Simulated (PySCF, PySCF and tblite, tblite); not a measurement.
# 3-pentyn-1-ol (C₅H₈O): conformers and averaged spectra, part 2 of 4

PySCF and tblite. Atoms count from 0.

## 9. Shieldings, conformer 1: PBE0/pcSseg-1 in chloroform

The job: settings as JSON, then the geometry in Å.

```
{"job": {"xc": "PBE0", "basis": "pcSseg-1", "solvent": "chloroform", "kind": "nmr", "pop": true}, "charge": 0, "multiplicity": 1}
C      2.909240    -0.352104    -0.403196
C      1.672456    -0.382733     0.361728
C      0.655889    -0.411807     1.024254
C     -0.616140    -0.431067     1.739175
C     -1.797864    -0.437370     0.765006
O     -1.776292     0.657053    -0.098995
H      2.759742    -0.744743    -1.421112
H      3.299121     0.673889    -0.492836
H      3.686712    -0.965164     0.078778
H     -0.686880     0.458989     2.387167
H     -0.669014    -1.314365     2.398229
H     -1.802680    -1.401227     0.216555
H     -2.738364    -0.383576     1.335532
H     -0.907725     0.664830    -0.521518
```

Standard output:

```text
coarse grid: 11480 points
cycle   1  E = -270.0336131485  dE =  6.607e-01  |g| = 6.254e-01  |ddm| = 3.642e+00
cycle   2  E = -269.9976406312  dE =  3.597e-02  |g| = 7.912e-01  |ddm| = 1.167e+00
cycle   3  E = -270.1086706299  dE = -1.110e-01  |g| = 8.097e-02  |ddm| = 6.635e-01
cycle   4  E = -270.1098610287  dE = -1.190e-03  |g| = 2.722e-02  |ddm| = 9.296e-02
cycle   5  E = -270.1099946404  dE = -1.336e-04  |g| = 1.518e-02  |ddm| = 3.575e-02
cycle   6  E = -270.1100459651  dE = -5.132e-05  |g| = 4.157e-03  |ddm| = 1.310e-02
cycle   7  E = -270.1100501956  dE = -4.231e-06  |g| = 2.730e-04  |ddm| = 3.760e-03
final grid: 110224 points
cycle   8  E = -270.1578292012  dE = -2.518e-05  |g| = 8.952e-03  |ddm| = 4.528e-02
cycle   9  E = -270.1578202982  dE =  8.903e-06  |g| = 1.150e-02  |ddm| = 1.521e-02
cycle  10  E = -270.1578458792  dE = -2.558e-05  |g| = 9.975e-04  |ddm| = 7.865e-03
cycle  11  E = -270.1578460829  dE = -2.037e-07  |g| = 1.029e-04  |ddm| = 9.020e-04
cycle  12  E = -270.1578460842  dE = -1.351e-09  |g| = 6.466e-05  |ddm| = 1.357e-04
cycle  13  E = -270.1578460851  dE = -8.536e-10  |g| = 2.842e-05  |ddm| = 7.411e-05
converged SCF energy = -270.1578460851

GIAO shielding tensors (ppm)
atom      isotropic    diamagn.    paramagn.     s11        s22        s33       span
  0 C      180.632     252.098     -71.466    172.427    172.584    196.886     24.459
  1 C       98.334     265.334    -167.000      6.199     18.482    270.321    264.122
  2 C      102.408     264.245    -161.837     11.306     22.189    273.730    262.425
  3 C      159.295     254.051     -94.756    144.765    160.932    172.187     27.422
  4 C      122.186     243.790    -121.604     99.977    113.044    153.536     53.559
  5 O      307.409     394.564     -87.155    285.425    301.564    335.239     49.814
  6 H       29.305      30.032      -0.726     24.127     27.618     36.172     12.045
  7 H       29.257      28.532       0.725     24.211     27.421     36.139     11.928
  8 H       29.270      25.482       3.788     24.164     27.232     36.415     12.251
  9 H       28.759      29.622      -0.863     23.936     27.526     34.816     10.879
 10 H       29.007      28.442       0.565     23.681     27.693     35.645     11.964
 11 H       27.688      30.144      -2.457     23.088     26.830     33.145     10.057
 12 H       27.763      28.280      -0.516     23.589     26.949     32.752      9.164
 13 H       29.790      35.475      -5.685     19.407     28.639     41.324     21.917
```

Run time: 17 s. Hardware: 1 thread of Intel Xeon, shared host; peak memory 0.84 GiB.

This run: HOMO -7.34 eV, LUMO 1.11 eV; dipole 2.13 D.

## 10. Single-point energy, conformer 1: PBE0/def2-TZVP in chloroform

Changed since step 9:

```diff
@@ -1,2 +1,2 @@
-{"job": {"xc": "PBE0", "basis": "pcSseg-1", "solvent": "chloroform", "kind": "nmr", "pop": true}, "charge": 0, "multiplicity": 1}
+{"job": {"xc": "PBE0", "basis": "def2-TZVP", "solvent": "chloroform", "kind": "sp"}, "charge": 0, "multiplicity": 1}
 C      2.909240    -0.352104    -0.403196
```

Standard output:

```text
coarse grid: 11480 points
cycle   1  E = -270.2209070730  dE =  6.523e-01  |g| = 6.516e-01  |ddm| = 2.915e+00
cycle   2  E = -270.1662641695  dE =  5.464e-02  |g| = 8.704e-01  |ddm| = 5.956e+00
cycle   3  E = -270.3017528556  dE = -1.355e-01  |g| = 9.372e-02  |ddm| = 4.561e+00
cycle   4  E = -270.3033248089  dE = -1.572e-03  |g| = 3.041e-02  |ddm| = 1.534e-01
cycle   5  E = -270.3035101870  dE = -1.854e-04  |g| = 1.434e-02  |ddm| = 4.237e-02
cycle   6  E = -270.3035530837  dE = -4.290e-05  |g| = 5.123e-03  |ddm| = 1.489e-02
cycle   7  E = -270.3035594669  dE = -6.383e-06  |g| = 3.224e-04  |ddm| = 5.281e-03
final grid: 110224 points
cycle   8  E = -270.2920626809  dE = -5.754e-05  |g| = 8.756e-03  |ddm| = 1.326e-01
cycle   9  E = -270.2920543713  dE =  8.310e-06  |g| = 1.110e-02  |ddm| = 2.730e-02
cycle  10  E = -270.2920780556  dE = -2.368e-05  |g| = 1.214e-03  |ddm| = 2.022e-02
cycle  11  E = -270.2920783252  dE = -2.696e-07  |g| = 2.237e-04  |ddm| = 3.593e-03
cycle  12  E = -270.2920783330  dE = -7.776e-09  |g| = 1.243e-04  |ddm| = 5.540e-04
cycle  13  E = -270.2920783364  dE = -3.417e-09  |g| = 4.008e-05  |ddm| = 1.125e-04
cycle  14  E = -270.2920783368  dE = -3.674e-10  |g| = 9.451e-06  |ddm| = 4.240e-05
converged SCF energy = -270.2920783368
```

It took 19 s on 1 thread of Intel Xeon, shared host; peak memory 0.94 GiB.

This run: HOMO -7.31 eV, LUMO 1.02 eV; dipole 2.13 D.

## 11. Shieldings, conformer 2: PBE0/pcSseg-1 in chloroform

The job: settings as JSON, then the geometry in Å.

```
{"job": {"xc": "PBE0", "basis": "pcSseg-1", "solvent": "chloroform", "kind": "nmr", "pop": false}, "charge": 0, "multiplicity": 1}
C      3.128613     0.221799    -0.470960
C      1.712752     0.457568    -0.237732
C      0.535021     0.670075    -0.042427
C     -0.888409     0.872879     0.189216
C     -1.695037    -0.428515     0.162173
O     -3.063936    -0.206836     0.342610
H      3.330247    -0.845177    -0.654884
H      3.487619     0.784833    -1.346792
H      3.732884     0.530966     0.396386
H     -1.309052     1.557048    -0.567021
H     -1.036653     1.367801     1.166840
H     -1.575351    -0.906546    -0.822020
H     -1.278045    -1.132312     0.909051
H     -3.200043     0.121348     1.237258
```

Standard output:

```text
coarse grid: 11480 points
cycle   1  E = -270.0335880769  dE =  6.526e-01  |g| = 6.222e-01  |ddm| = 3.686e+00
cycle   2  E = -270.0014838576  dE =  3.210e-02  |g| = 7.765e-01  |ddm| = 1.599e+00
cycle   3  E = -270.1080344303  dE = -1.066e-01  |g| = 8.478e-02  |ddm| = 1.005e+00
cycle   4  E = -270.1093219029  dE = -1.287e-03  |g| = 3.039e-02  |ddm| = 1.108e-01
cycle   5  E = -270.1094834218  dE = -1.615e-04  |g| = 1.739e-02  |ddm| = 3.813e-02
cycle   6  E = -270.1095543483  dE = -7.093e-05  |g| = 3.235e-03  |ddm| = 1.408e-02
cycle   7  E = -270.1095569072  dE = -2.559e-06  |g| = 2.009e-04  |ddm| = 3.229e-03
final grid: 110224 points
cycle   8  E = -270.1569044032  dE = -2.565e-05  |g| = 8.510e-03  |ddm| = 4.823e-02
cycle   9  E = -270.1568963458  dE =  8.057e-06  |g| = 1.092e-02  |ddm| = 1.933e-02
cycle  10  E = -270.1569196249  dE = -2.328e-05  |g| = 1.014e-03  |ddm| = 1.076e-02
cycle  11  E = -270.1569198300  dE = -2.051e-07  |g| = 1.777e-04  |ddm| = 1.018e-03
cycle  12  E = -270.1569198311  dE = -1.068e-09  |g| = 1.633e-04  |ddm| = 2.361e-04
cycle  13  E = -270.1569198375  dE = -6.433e-09  |g| = 2.255e-05  |ddm| = 1.259e-04
cycle  14  E = -270.1569198376  dE = -1.181e-10  |g| = 5.644e-06  |ddm| = 2.596e-05
converged SCF energy = -270.1569198376

GIAO shielding tensors (ppm)
atom      isotropic    diamagn.    paramagn.     s11        s22        s33       span
  0 C      180.672     252.604     -71.932    172.580    172.685    196.750     24.171
  1 C      100.909     265.824    -164.916     14.585     18.434    269.708    255.123
  2 C      104.323     262.932    -158.609     17.776     18.558    276.635    258.858
  3 C      158.712     253.538     -94.827    136.788    159.621    179.727     42.939
  4 C      119.321     247.584    -128.263     87.215    108.200    162.547     75.332
  5 O      298.492     386.264     -87.773    270.061    300.941    324.473     54.413
  6 H       29.340      29.652      -0.312     24.199     27.663     36.159     11.960
  7 H       29.332      27.113       2.219     24.244     27.393     36.360     12.116
  8 H       29.346      27.374       1.972     24.243     27.444     36.350     12.107
  9 H       28.822      29.972      -1.150     24.345     28.544     33.578      9.233
 10 H       29.074      30.776      -1.702     24.445     28.995     33.783      9.338
 11 H       27.720      30.642      -2.922     23.278     28.882     31.001      7.722
 12 H       27.565      31.555      -3.990     22.777     28.647     31.270      8.493
 13 H       30.729      30.444       0.285     21.936     28.066     42.184     20.248
```

Wall time 15 s (1 thread of Intel Xeon, shared host); peak memory 0.8 GiB.

In short: HOMO -7.26 eV, LUMO 1.26 eV; dipole 1.97 D.

## 12. Single-point energy, conformer 2: PBE0/def2-TZVP in chloroform

Changed since step 11:

```diff
@@ -1,2 +1,2 @@
-{"job": {"xc": "PBE0", "basis": "pcSseg-1", "solvent": "chloroform", "kind": "nmr", "pop": false}, "charge": 0, "multiplicity": 1}
+{"job": {"xc": "PBE0", "basis": "def2-TZVP", "solvent": "chloroform", "kind": "sp"}, "charge": 0, "multiplicity": 1}
 C      3.128613     0.221799    -0.470960
```

Standard output:

```text
coarse grid: 11480 points
cycle   1  E = -270.2209772303  dE =  6.443e-01  |g| = 6.484e-01  |ddm| = 3.046e+00
cycle   2  E = -270.1712614275  dE =  4.972e-02  |g| = 8.541e-01  |ddm| = 6.298e+00
cycle   3  E = -270.3012488409  dE = -1.300e-01  |g| = 9.729e-02  |ddm| = 4.790e+00
cycle   4  E = -270.3029083066  dE = -1.659e-03  |g| = 3.449e-02  |ddm| = 1.859e-01
cycle   5  E = -270.3031281349  dE = -2.198e-04  |g| = 1.839e-02  |ddm| = 4.457e-02
cycle   6  E = -270.3032058764  dE = -7.774e-05  |g| = 3.920e-03  |ddm| = 1.646e-02
cycle   7  E = -270.3032096135  dE = -3.737e-06  |g| = 1.999e-04  |ddm| = 6.041e-03
final grid: 110224 points
cycle   8  E = -270.2911519855  dE = -5.769e-05  |g| = 8.249e-03  |ddm| = 1.151e-01
cycle   9  E = -270.2911447568  dE =  7.229e-06  |g| = 1.040e-02  |ddm| = 2.263e-02
cycle  10  E = -270.2911657216  dE = -2.096e-05  |g| = 1.175e-03  |ddm| = 1.849e-02
cycle  11  E = -270.2911659688  dE = -2.472e-07  |g| = 2.298e-04  |ddm| = 3.923e-03
cycle  12  E = -270.2911659759  dE = -7.110e-09  |g| = 1.377e-04  |ddm| = 6.214e-04
cycle  13  E = -270.2911659803  dE = -4.363e-09  |g| = 3.443e-05  |ddm| = 1.115e-04
cycle  14  E = -270.2911659805  dE = -2.635e-10  |g| = 8.900e-06  |ddm| = 3.825e-05
converged SCF energy = -270.2911659805
```

It took 18 s on 1 thread of Intel Xeon, shared host; peak memory 0.93 GiB.

This run: HOMO -7.23 eV, LUMO 1.13 eV; dipole 1.94 D.

## 13. Shieldings, conformer 3: PBE0/pcSseg-1 in chloroform

The job: settings as JSON, then the geometry in Å.

```
{"job": {"xc": "PBE0", "basis": "pcSseg-1", "solvent": "chloroform", "kind": "nmr", "pop": false}, "charge": 0, "multiplicity": 1}
C      2.496520     1.286139    -0.794401
C      1.148591     0.951473    -0.363712
C      0.023701     0.673664    -0.008081
C     -1.330659     0.330206     0.406814
C     -2.206701    -0.224869    -0.718690
O     -2.315914     0.630089    -1.816651
H      2.549132     2.318071    -1.175762
H      3.215024     1.198753     0.035804
H      2.833550     0.615410    -1.600347
H     -1.820455     1.225053     0.835611
H     -1.297570    -0.408307     1.227107
H     -1.766372    -1.160889    -1.095658
H     -3.196692    -0.482068    -0.288548
H     -2.634813     1.483683    -1.505463
```

Standard output:

```text
coarse grid: 11480 points
cycle   1  E = -270.0291405136  dE =  6.582e-01  |g| = 6.328e-01  |ddm| = 3.703e+00
cycle   2  E = -269.9923266435  dE =  3.681e-02  |g| = 7.997e-01  |ddm| = 1.373e+00
cycle   3  E = -270.1070006340  dE = -1.147e-01  |g| = 8.045e-02  |ddm| = 8.223e-01
cycle   4  E = -270.1081816623  dE = -1.181e-03  |g| = 2.533e-02  |ddm| = 9.070e-02
cycle   5  E = -270.1083072477  dE = -1.256e-04  |g| = 1.268e-02  |ddm| = 3.291e-02
cycle   6  E = -270.1083408827  dE = -3.363e-05  |g| = 4.622e-03  |ddm| = 1.158e-02
cycle   7  E = -270.1083460886  dE = -5.206e-06  |g| = 2.996e-04  |ddm| = 3.796e-03
final grid: 110224 points
cycle   8  E = -270.1558595303  dE = -2.587e-05  |g| = 8.690e-03  |ddm| = 4.350e-02
cycle   9  E = -270.1558515383  dE =  7.992e-06  |g| = 1.106e-02  |ddm| = 1.625e-02
cycle  10  E = -270.1558754492  dE = -2.391e-05  |g| = 9.947e-04  |ddm| = 9.088e-03
cycle  11  E = -270.1558756524  dE = -2.032e-07  |g| = 1.335e-04  |ddm| = 9.262e-04
cycle  12  E = -270.1558756524  dE = -3.411e-13  |g| = 1.296e-04  |ddm| = 1.821e-04
cycle  13  E = -270.1558756563  dE = -3.987e-09  |g| = 2.560e-05  |ddm| = 1.057e-04
cycle  14  E = -270.1558756565  dE = -1.467e-10  |g| = 6.079e-06  |ddm| = 2.556e-05
converged SCF energy = -270.1558756565

GIAO shielding tensors (ppm)
atom      isotropic    diamagn.    paramagn.     s11        s22        s33       span
  0 C      180.587     252.983     -72.396    172.351    172.815    196.595     24.244
  1 C      101.111     265.271    -164.160     13.174     19.905    270.253    257.079
  2 C      101.225     264.132    -162.907     11.511     18.084    274.081    262.570
  3 C      158.788     251.443     -92.654    145.109    157.449    173.806     28.697
  4 C      120.155     242.667    -122.512     94.585    112.669    153.211     58.625
  5 O      300.854     390.325     -89.471    252.141    298.856    351.564     99.423
  6 H       29.283      27.012       2.270     24.213     27.520     36.115     11.902
  7 H       29.340      28.498       0.842     24.230     27.334     36.457     12.228
  8 H       29.266      29.345      -0.079     24.132     27.545     36.122     11.990
  9 H       28.896      29.924      -1.028     24.300     27.993     34.395     10.095
 10 H       28.965      31.090      -2.124     23.842     27.898     35.156     11.314
 11 H       27.718      29.263      -1.545     23.768     27.191     32.195      8.428
 12 H       27.533      27.815      -0.282     22.519     27.197     32.883     10.363
 13 H       31.081      31.194      -0.113     23.172     27.753     42.317     19.145
```

Wall time 16 s (1 thread of Intel Xeon, shared host); peak memory 0.85 GiB.

Key values: HOMO -7.22 eV, LUMO 1.10 eV; dipole 1.76 D.

## 14. Single-point energy, conformer 3: PBE0/def2-TZVP in chloroform

Changed since step 13:

```diff
@@ -1,2 +1,2 @@
-{"job": {"xc": "PBE0", "basis": "pcSseg-1", "solvent": "chloroform", "kind": "nmr", "pop": false}, "charge": 0, "multiplicity": 1}
+{"job": {"xc": "PBE0", "basis": "def2-TZVP", "solvent": "chloroform", "kind": "sp"}, "charge": 0, "multiplicity": 1}
 C      2.496520     1.286139    -0.794401
```

Standard output:

```text
coarse grid: 11480 points
cycle   1  E = -270.2158013608  dE =  6.502e-01  |g| = 6.592e-01  |ddm| = 3.070e+00
cycle   2  E = -270.1590626497  dE =  5.674e-02  |g| = 8.815e-01  |ddm| = 2.261e+00
cycle   3  E = -270.2997144039  dE = -1.407e-01  |g| = 9.309e-02  |ddm| = 1.472e+00
cycle   4  E = -270.3012626193  dE = -1.548e-03  |g| = 2.929e-02  |ddm| = 1.133e-01
cycle   5  E = -270.3014510859  dE = -1.885e-04  |g| = 1.098e-02  |ddm| = 3.483e-02
cycle   6  E = -270.3014722894  dE = -2.120e-05  |g| = 5.642e-03  |ddm| = 1.217e-02
cycle   7  E = -270.3014800146  dE = -7.725e-06  |g| = 2.959e-04  |ddm| = 4.989e-03
final grid: 110224 points
cycle   8  E = -270.2900029208  dE = -5.705e-05  |g| = 8.366e-03  |ddm| = 1.372e-01
cycle   9  E = -270.2899960714  dE =  6.849e-06  |g| = 1.042e-02  |ddm| = 1.746e-02
cycle  10  E = -270.2900172873  dE = -2.122e-05  |g| = 1.167e-03  |ddm| = 8.865e-03
cycle  11  E = -270.2900175362  dE = -2.489e-07  |g| = 2.082e-04  |ddm| = 1.647e-03
cycle  12  E = -270.2900175443  dE = -8.130e-09  |g| = 7.258e-05  |ddm| = 3.234e-04
cycle  13  E = -270.2900175453  dE = -9.894e-10  |g| = 3.440e-05  |ddm| = 9.107e-05
cycle  14  E = -270.2900175455  dE = -2.597e-10  |g| = 1.051e-05  |ddm| = 3.318e-05
converged SCF energy = -270.2900175455
```

Wall time 18 s (1 thread of Intel Xeon, shared host); peak memory 0.93 GiB.

Key values: HOMO -7.19 eV, LUMO 0.95 eV; dipole 1.75 D.

## 15. Shieldings, conformer 4: PBE0/pcSseg-1 in chloroform

The job: settings as JSON, then the geometry in Å.

```
{"job": {"xc": "PBE0", "basis": "pcSseg-1", "solvent": "chloroform", "kind": "nmr", "pop": false}, "charge": 0, "multiplicity": 1}
C     -3.014391    -0.444702     0.016286
C     -1.630922     0.000056    -0.040596
C     -0.479941     0.378145    -0.088879
C      0.913085     0.801187    -0.134767
C      1.865791    -0.227651     0.456730
O      3.162090     0.296748     0.368126
H     -3.646942     0.284909     0.546152
H     -3.433101    -0.579842    -0.993471
H     -3.101477    -1.407135     0.544784
H      1.045097     1.750231     0.412095
H      1.219556     1.001031    -1.175639
H      1.567750    -0.432871     1.504002
H      1.759323    -1.178780    -0.101726
H      3.776845    -0.344487     0.735772
```

Standard output:

```text
coarse grid: 11480 points
cycle   1  E = -270.0333274751  dE =  6.590e-01  |g| = 6.246e-01  |ddm| = 3.694e+00
cycle   2  E = -270.0002196315  dE =  3.311e-02  |g| = 7.813e-01  |ddm| = 1.529e+00
cycle   3  E = -270.1085072185  dE = -1.083e-01  |g| = 7.893e-02  |ddm| = 9.194e-01
cycle   4  E = -270.1096442097  dE = -1.137e-03  |g| = 2.491e-02  |ddm| = 1.009e-01
cycle   5  E = -270.1097653078  dE = -1.211e-04  |g| = 1.268e-02  |ddm| = 3.316e-02
cycle   6  E = -270.1098005091  dE = -3.520e-05  |g| = 3.968e-03  |ddm| = 1.105e-02
cycle   7  E = -270.1098043622  dE = -3.853e-06  |g| = 2.034e-04  |ddm| = 3.310e-03
final grid: 110224 points
cycle   8  E = -270.1561585360  dE = -2.673e-05  |g| = 8.554e-03  |ddm| = 3.871e-02
cycle   9  E = -270.1561516549  dE =  6.881e-06  |g| = 1.066e-02  |ddm| = 1.700e-02
cycle  10  E = -270.1561741519  dE = -2.250e-05  |g| = 1.040e-03  |ddm| = 9.588e-03
cycle  11  E = -270.1561743674  dE = -2.155e-07  |g| = 1.895e-04  |ddm| = 1.053e-03
cycle  12  E = -270.1561743695  dE = -2.081e-09  |g| = 1.636e-04  |ddm| = 2.415e-04
cycle  13  E = -270.1561743759  dE = -6.435e-09  |g| = 2.320e-05  |ddm| = 1.240e-04
cycle  14  E = -270.1561743761  dE = -1.206e-10  |g| = 5.707e-06  |ddm| = 2.548e-05
converged SCF energy = -270.1561743761

GIAO shielding tensors (ppm)
atom      isotropic    diamagn.    paramagn.     s11        s22        s33       span
  0 C      180.651     252.825     -72.175    172.563    172.651    196.738     24.175
  1 C      101.289     265.307    -164.018     14.238     18.803    270.825    256.587
  2 C      103.532     263.168    -159.635     16.942     17.123    276.532    259.590
  3 C      161.525     250.045     -88.520    141.929    162.817    179.829     37.899
  4 C      119.460     247.431    -127.971     95.486    100.708    162.185     66.700
  5 O      309.437     383.897     -74.460    268.612    273.758    385.941    117.330
  6 H       29.333      27.235       2.098     24.239     27.406     36.355     12.116
  7 H       29.338      27.840       1.498     24.245     27.418     36.351     12.106
  8 H       29.351      29.225       0.126     24.213     27.678     36.161     11.948
  9 H       28.879      29.239      -0.360     24.083     28.618     33.936      9.853
 10 H       28.861      29.598      -0.737     24.073     28.574     33.935      9.862
 11 H       27.541      31.054      -3.513     23.034     28.381     31.207      8.173
 12 H       27.529      31.235      -3.707     23.048     28.359     31.178      8.130
 13 H       30.439      28.630       1.808     20.448     26.293     44.575     24.126
```

Run time: 13 s. Hardware: 1 thread of Intel Xeon, shared host; peak memory 0.85 GiB.

In short: HOMO -7.30 eV, LUMO 1.36 eV; dipole 2.05 D.

## 16. Single-point energy, conformer 4: PBE0/def2-TZVP in chloroform

Changed since step 15:

```diff
@@ -1,2 +1,2 @@
-{"job": {"xc": "PBE0", "basis": "pcSseg-1", "solvent": "chloroform", "kind": "nmr", "pop": false}, "charge": 0, "multiplicity": 1}
+{"job": {"xc": "PBE0", "basis": "def2-TZVP", "solvent": "chloroform", "kind": "sp"}, "charge": 0, "multiplicity": 1}
 C     -3.014391    -0.444702     0.016286
```

Standard output:

```text
coarse grid: 11480 points
cycle   1  E = -270.2207681935  dE =  6.502e-01  |g| = 6.511e-01  |ddm| = 3.164e+00
cycle   2  E = -270.1682880270  dE =  5.248e-02  |g| = 8.638e-01  |ddm| = 7.109e+00
cycle   3  E = -270.3018109921  dE = -1.335e-01  |g| = 9.304e-02  |ddm| = 5.410e+00
cycle   4  E = -270.3033570152  dE = -1.546e-03  |g| = 2.987e-02  |ddm| = 1.966e-01
cycle   5  E = -270.3035499958  dE = -1.930e-04  |g| = 1.214e-02  |ddm| = 4.744e-02
cycle   6  E = -270.3035796965  dE = -2.970e-05  |g| = 4.879e-03  |ddm| = 1.136e-02
cycle   7  E = -270.3035854830  dE = -5.786e-06  |g| = 2.293e-04  |ddm| = 5.409e-03
final grid: 110224 points
cycle   8  E = -270.2907543897  dE = -5.990e-05  |g| = 8.098e-03  |ddm| = 1.459e-01
cycle   9  E = -270.2907484881  dE =  5.902e-06  |g| = 9.918e-03  |ddm| = 2.429e-02
cycle  10  E = -270.2907678660  dE = -1.938e-05  |g| = 1.173e-03  |ddm| = 2.023e-02
cycle  11  E = -270.2907681097  dE = -2.437e-07  |g| = 2.529e-04  |ddm| = 4.151e-03
cycle  12  E = -270.2907681176  dE = -7.867e-09  |g| = 1.620e-04  |ddm| = 6.328e-04
cycle  13  E = -270.2907681237  dE = -6.139e-09  |g| = 3.393e-05  |ddm| = 1.285e-04
cycle  14  E = -270.2907681239  dE = -2.526e-10  |g| = 8.852e-06  |ddm| = 5.541e-05
converged SCF energy = -270.2907681239
```

Wall time 15 s (1 thread of Intel Xeon, shared host); peak memory 0.93 GiB.

Key values: HOMO -7.25 eV, LUMO 1.24 eV; dipole 1.95 D.

[end of part 2 of 4]
